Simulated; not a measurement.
Molecular dynamics of CH3N2

The input (input.yaml):

```yaml
crystal:
  periodic: [false, false, false]
  atoms:
    - { symbol: H, position_ang: [0.208559, -0.183722, -0.405033] }
    - { symbol: "N", position_ang: [0.270928, -1.08528, 0.376826] }
    - { symbol: C, position_ang: [-0.137483, 1.108179, -0.784618] }
    - { symbol: "N", position_ang: [-0.440858, 2.196051, -1.085385] }
    - { symbol: H, position_ang: [0.786288, -0.746913, 1.202517] }
    - { symbol: H, position_ang: [-0.687633, -1.288415, 0.695792] }
magnetization:
  spin_polarized: true
  initial_magnetization: 1
basis:
  gaussian: { orbitals: def2-TZVP }
hamiltonian:
  xc: pbe
md:
  timestep: 0.5
  n_steps: 200
  ensemble: nve
  temperature: 100.0
  initial_velocities: maxwell_boltzmann
  seed: 6212
```

Run as:

```bash
$ dft run input.yaml --threads 4 --pin off --max-ram 5120MiB --backend cpu --events-out ev --progress --plain --runs-dir out
```

It starts at the highest image of a converged band, a first-order saddle point between two minima.

Output, in part (one step line in 3, the closing report, with atoms numbered from 0):

```
md step     0: t =     0.00 fs  T =   100.0 K  F+E_penalty+E_count = -4059.18319020 eV  E_kin = 0.051704 eV  conserved = -4059.13148620 eV  (48 SCF iters)
md step     3: t =     1.50 fs  T =    73.0 K  F+E_penalty+E_count = -4059.16900009 eV  E_kin = 0.037738 eV  conserved = -4059.13126248 eV  (37 SCF iters)
md step     6: t =     3.00 fs  T =    42.6 K  F+E_penalty+E_count = -4059.15311114 eV  E_kin = 0.022015 eV  conserved = -4059.13109608 eV  (37 SCF iters)
md step     9: t =     4.50 fs  T =    47.3 K  F+E_penalty+E_count = -4059.15572040 eV  E_kin = 0.024454 eV  conserved = -4059.13126633 eV  (37 SCF iters)
md step    12: t =     6.00 fs  T =    54.6 K  F+E_penalty+E_count = -4059.15951276 eV  E_kin = 0.028246 eV  conserved = -4059.13126723 eV  (37 SCF iters)
md step    15: t =     7.50 fs  T =    59.0 K  F+E_penalty+E_count = -4059.16175448 eV  E_kin = 0.030527 eV  conserved = -4059.13122791 eV  (37 SCF iters)
md step    18: t =     9.00 fs  T =    65.9 K  F+E_penalty+E_count = -4059.16540211 eV  E_kin = 0.034073 eV  conserved = -4059.13132897 eV  (37 SCF iters)
md step    21: t =    10.50 fs  T =    55.2 K  F+E_penalty+E_count = -4059.15981317 eV  E_kin = 0.028537 eV  conserved = -4059.13127664 eV  (37 SCF iters)
md step    24: t =    12.00 fs  T =    43.1 K  F+E_penalty+E_count = -4059.15334524 eV  E_kin = 0.022266 eV  conserved = -4059.13107964 eV  (36 SCF iters)
md step    27: t =    13.50 fs  T =    67.8 K  F+E_penalty+E_count = -4059.16634448 eV  E_kin = 0.035060 eV  conserved = -4059.13128430 eV  (37 SCF iters)
md step    30: t =    15.00 fs  T =    86.7 K  F+E_penalty+E_count = -4059.17623559 eV  E_kin = 0.044816 eV  conserved = -4059.13141969 eV  (38 SCF iters)
md step    33: t =    16.50 fs  T =    68.8 K  F+E_penalty+E_count = -4059.16678672 eV  E_kin = 0.035579 eV  conserved = -4059.13120807 eV  (36 SCF iters)
md step    36: t =    18.00 fs  T =    59.8 K  F+E_penalty+E_count = -4059.16203450 eV  E_kin = 0.030910 eV  conserved = -4059.13112481 eV  (37 SCF iters)
md step    39: t =    19.50 fs  T =    80.4 K  F+E_penalty+E_count = -4059.17285360 eV  E_kin = 0.041588 eV  conserved = -4059.13126517 eV  (37 SCF iters)
md step    42: t =    21.00 fs  T =   103.6 K  F+E_penalty+E_count = -4059.18482084 eV  E_kin = 0.053575 eV  conserved = -4059.13124618 eV  (37 SCF iters)
md step    45: t =    22.50 fs  T =   128.5 K  F+E_penalty+E_count = -4059.19771157 eV  E_kin = 0.066433 eV  conserved = -4059.13127862 eV  (37 SCF iters)
md step    48: t =    24.00 fs  T =   143.8 K  F+E_penalty+E_count = -4059.20573835 eV  E_kin = 0.074329 eV  conserved = -4059.13140954 eV  (37 SCF iters)
md step    51: t =    25.50 fs  T =   125.4 K  F+E_penalty+E_count = -4059.19606609 eV  E_kin = 0.064851 eV  conserved = -4059.13121465 eV  (38 SCF iters)
md step    54: t =    27.00 fs  T =   116.3 K  F+E_penalty+E_count = -4059.19119063 eV  E_kin = 0.060122 eV  conserved = -4059.13106884 eV  (38 SCF iters)
md step    57: t =    28.50 fs  T =   149.3 K  F+E_penalty+E_count = -4059.20844828 eV  E_kin = 0.077191 eV  conserved = -4059.13125773 eV  (38 SCF iters)
md step    60: t =    30.00 fs  T =   183.8 K  F+E_penalty+E_count = -4059.22641838 eV  E_kin = 0.095053 eV  conserved = -4059.13136570 eV  (74 SCF iters)
md step    63: t =    31.50 fs  T =   196.0 K  F+E_penalty+E_count = -4059.23259420 eV  E_kin = 0.101365 eV  conserved = -4059.13122899 eV  (38 SCF iters)
md step    66: t =    33.00 fs  T =   210.4 K  F+E_penalty+E_count = -4059.24005993 eV  E_kin = 0.108762 eV  conserved = -4059.13129747 eV  (38 SCF iters)
md step    69: t =    34.50 fs  T =   218.0 K  F+E_penalty+E_count = -4059.24396516 eV  E_kin = 0.112707 eV  conserved = -4059.13125805 eV  (36 SCF iters)
md step    72: t =    36.00 fs  T =   228.2 K  F+E_penalty+E_count = -4059.24910693 eV  E_kin = 0.117971 eV  conserved = -4059.13113590 eV  (36 SCF iters)
md step    75: t =    37.50 fs  T =   263.5 K  F+E_penalty+E_count = -4059.26756046 eV  E_kin = 0.136245 eV  conserved = -4059.13131564 eV  (36 SCF iters)
md step    78: t =    39.00 fs  T =   285.9 K  F+E_penalty+E_count = -4059.27925798 eV  E_kin = 0.147836 eV  conserved = -4059.13142150 eV  (36 SCF iters)
md step    81: t =    40.50 fs  T =   276.5 K  F+E_penalty+E_count = -4059.27411885 eV  E_kin = 0.142946 eV  conserved = -4059.13117318 eV  (36 SCF iters)
md step    84: t =    42.00 fs  T =   286.0 K  F+E_penalty+E_count = -4059.27905492 eV  E_kin = 0.147861 eV  conserved = -4059.13119404 eV  (37 SCF iters)
md step    87: t =    43.50 fs  T =   312.8 K  F+E_penalty+E_count = -4059.29305656 eV  E_kin = 0.161735 eV  conserved = -4059.13132118 eV  (37 SCF iters)
md step    90: t =    45.00 fs  T =   328.9 K  F+E_penalty+E_count = -4059.30131126 eV  E_kin = 0.170077 eV  conserved = -4059.13123429 eV  (37 SCF iters)
md step    93: t =    46.50 fs  T =   345.3 K  F+E_penalty+E_count = -4059.30987691 eV  E_kin = 0.178537 eV  conserved = -4059.13133998 eV  (36 SCF iters)
md step    96: t =    48.00 fs  T =   342.1 K  F+E_penalty+E_count = -4059.30830332 eV  E_kin = 0.176897 eV  conserved = -4059.13140636 eV  (36 SCF iters)
md step    99: t =    49.50 fs  T =   312.7 K  F+E_penalty+E_count = -4059.29285447 eV  E_kin = 0.161695 eV  conserved = -4059.13115902 eV  (36 SCF iters)
md step   102: t =    51.00 fs  T =   311.1 K  F+E_penalty+E_count = -4059.29201565 eV  E_kin = 0.160859 eV  conserved = -4059.13115670 eV  (36 SCF iters)
md step   105: t =    52.50 fs  T =   336.0 K  F+E_penalty+E_count = -4059.30512505 eV  E_kin = 0.173726 eV  conserved = -4059.13139879 eV  (37 SCF iters)
md step   108: t =    54.00 fs  T =   334.3 K  F+E_penalty+E_count = -4059.30418530 eV  E_kin = 0.172861 eV  conserved = -4059.13132413 eV  (37 SCF iters)
md step   111: t =    55.50 fs  T =   313.8 K  F+E_penalty+E_count = -4059.29352691 eV  E_kin = 0.162226 eV  conserved = -4059.13130128 eV  (37 SCF iters)
md step   114: t =    57.00 fs  T =   283.5 K  F+E_penalty+E_count = -4059.27791917 eV  E_kin = 0.146596 eV  conserved = -4059.13132291 eV  (37 SCF iters)
md step   117: t =    58.50 fs  T =   247.5 K  F+E_penalty+E_count = -4059.25909718 eV  E_kin = 0.127948 eV  conserved = -4059.13114959 eV  (37 SCF iters)
md step   120: t =    60.00 fs  T =   242.6 K  F+E_penalty+E_count = -4059.25659990 eV  E_kin = 0.125412 eV  conserved = -4059.13118742 eV  (37 SCF iters)
md step   123: t =    61.50 fs  T =   255.8 K  F+E_penalty+E_count = -4059.26368517 eV  E_kin = 0.132255 eV  conserved = -4059.13143033 eV  (36 SCF iters)
md step   126: t =    63.00 fs  T =   235.7 K  F+E_penalty+E_count = -4059.25315399 eV  E_kin = 0.121846 eV  conserved = -4059.13130774 eV  (36 SCF iters)
md step   129: t =    64.50 fs  T =   202.6 K  F+E_penalty+E_count = -4059.23599820 eV  E_kin = 0.104750 eV  conserved = -4059.13124780 eV  (37 SCF iters)
md step   132: t =    66.00 fs  T =   174.0 K  F+E_penalty+E_count = -4059.22128096 eV  E_kin = 0.089986 eV  conserved = -4059.13129475 eV  (37 SCF iters)
md step   135: t =    67.50 fs  T =   144.1 K  F+E_penalty+E_count = -4059.20573392 eV  E_kin = 0.074531 eV  conserved = -4059.13120340 eV  (38 SCF iters)
md step   138: t =    69.00 fs  T =   129.8 K  F+E_penalty+E_count = -4059.19833944 eV  E_kin = 0.067097 eV  conserved = -4059.13124228 eV  (39 SCF iters)
md step   141: t =    70.50 fs  T =   118.5 K  F+E_penalty+E_count = -4059.19265595 eV  E_kin = 0.061245 eV  conserved = -4059.13141134 eV  (39 SCF iters)
md step   144: t =    72.00 fs  T =    77.1 K  F+E_penalty+E_count = -4059.17107413 eV  E_kin = 0.039840 eV  conserved = -4059.13123423 eV  (39 SCF iters)
md step   147: t =    73.50 fs  T =    43.2 K  F+E_penalty+E_count = -4059.15341591 eV  E_kin = 0.022315 eV  conserved = -4059.13110074 eV  (38 SCF iters)
md step   150: t =    75.00 fs  T =    46.4 K  F+E_penalty+E_count = -4059.15525087 eV  E_kin = 0.023980 eV  conserved = -4059.13127079 eV  (39 SCF iters)
md step   153: t =    76.50 fs  T =    53.4 K  F+E_penalty+E_count = -4059.15887564 eV  E_kin = 0.027604 eV  conserved = -4059.13127166 eV  (38 SCF iters)
md step   156: t =    78.00 fs  T =    59.6 K  F+E_penalty+E_count = -4059.16205905 eV  E_kin = 0.030824 eV  conserved = -4059.13123548 eV  (39 SCF iters)
md step   159: t =    79.50 fs  T =    68.8 K  F+E_penalty+E_count = -4059.16696249 eV  E_kin = 0.035583 eV  conserved = -4059.13137982 eV  (39 SCF iters)
md step   162: t =    81.00 fs  T =    55.0 K  F+E_penalty+E_count = -4059.15966594 eV  E_kin = 0.028414 eV  conserved = -4059.13125184 eV  (39 SCF iters)
md step   165: t =    82.50 fs  T =    50.5 K  F+E_penalty+E_count = -4059.15713703 eV  E_kin = 0.026105 eV  conserved = -4059.13103238 eV  (37 SCF iters)
md step   168: t =    84.00 fs  T =    98.1 K  F+E_penalty+E_count = -4059.18206548 eV  E_kin = 0.050744 eV  conserved = -4059.13132142 eV  (38 SCF iters)
md step   171: t =    85.50 fs  T =   139.2 K  F+E_penalty+E_count = -4059.20336784 eV  E_kin = 0.071962 eV  conserved = -4059.13140547 eV  (37 SCF iters)
md step   174: t =    87.00 fs  T =   150.6 K  F+E_penalty+E_count = -4059.20906071 eV  E_kin = 0.077848 eV  conserved = -4059.13121300 eV  (38 SCF iters)
md step   177: t =    88.50 fs  T =   169.7 K  F+E_penalty+E_count = -4059.21899871 eV  E_kin = 0.087719 eV  conserved = -4059.13127985 eV  (37 SCF iters)
md step   180: t =    90.00 fs  T =   185.7 K  F+E_penalty+E_count = -4059.22730332 eV  E_kin = 0.096003 eV  conserved = -4059.13129993 eV  (37 SCF iters)
md step   183: t =    91.50 fs  T =   199.0 K  F+E_penalty+E_count = -4059.23399497 eV  E_kin = 0.102914 eV  conserved = -4059.13108146 eV  (37 SCF iters)
md step   186: t =    93.00 fs  T =   247.8 K  F+E_penalty+E_count = -4059.25947657 eV  E_kin = 0.128145 eV  conserved = -4059.13133179 eV  (36 SCF iters)
md step   189: t =    94.50 fs  T =   282.4 K  F+E_penalty+E_count = -4059.27746904 eV  E_kin = 0.146003 eV  conserved = -4059.13146604 eV  (36 SCF iters)
md step   192: t =    96.00 fs  T =   276.7 K  F+E_penalty+E_count = -4059.27422146 eV  E_kin = 0.143040 eV  conserved = -4059.13118101 eV  (36 SCF iters)
md step   195: t =    97.50 fs  T =   292.1 K  F+E_penalty+E_count = -4059.28222871 eV  E_kin = 0.151048 eV  conserved = -4059.13118102 eV  (36 SCF iters)
md step   198: t =    99.00 fs  T =   331.4 K  F+E_penalty+E_count = -4059.30267973 eV  E_kin = 0.171323 eV  conserved = -4059.13135636 eV  (36 SCF iters)
md step   200: t =   100.00 fs  T =   349.3 K  F+E_penalty+E_count = -4059.31185360 eV  E_kin = 0.180583 eV  conserved = -4059.13127046 eV  (31 SCF iters)
Total energy: -4059.31188075 eV, -149.1769601173 hartree
Atom 0 at     0.562615    -1.440346    -0.531761 Å, force     0.170566     0.070280    -0.428327 eV/Å
Atom 1 at     0.258820    -1.128849     0.373836 Å, force     0.030483     0.424770     0.762953 eV/Å
Atom 2 at    -0.116323     1.225019    -0.622035 Å, force     0.410088    -1.267164     0.631630 eV/Å
Atom 3 at    -0.474044     2.184014    -1.173740 Å, force    -0.370799     1.024554    -0.577731 eV/Å
Atom 4 at     0.848630    -0.464981     0.878252 Å, force     0.019856    -0.221288    -0.282826 eV/Å
Atom 5 at    -0.726759    -0.933252     0.478803 Å, force    -0.260195    -0.031153    -0.105699 eV/Å
Dipole moment:     0.193906    -0.879814     0.373137 e Å
```

The run went to its last step. The conserved energy stayed within 0.076 meV per atom of its start (net change 0.036 meV per atom), so the integration is sound. The kinetic energy rose, since the run started high on the potential surface and went downhill. It ends in pieces (CN + H3N), so much of that is their flight and rotation, not heat. A run of 0.1 ps of so small a system gives no equilibrium averages.

Between its relaxed ends the band would form H1–C3 and break H1–N2. These pairs go: H1–C3 1.39 → 2.75 Å, H1–N2 1.19 → 1.00 Å. In the last frame they stand as before the step (other bonds may differ from the relaxed reactants and products). It ends as CN + H3N. Pairs count as bonded within 1.25 times the sum of covalent radii (0.12 Å more for H–H).

Last frame:

```xyz
6
Properties=species:S:1:pos:R:3
H 0.563 -1.440 -0.532
N 0.259 -1.129 0.374
C -0.116 1.225 -0.622
N -0.474 2.184 -1.174
H 0.849 -0.465 0.878
H -0.727 -0.933 0.479
```

The run took 3.9 min on 4 threads of Arm Neoverse N1, with other jobs on the host, peak memory 0.17 GiB.
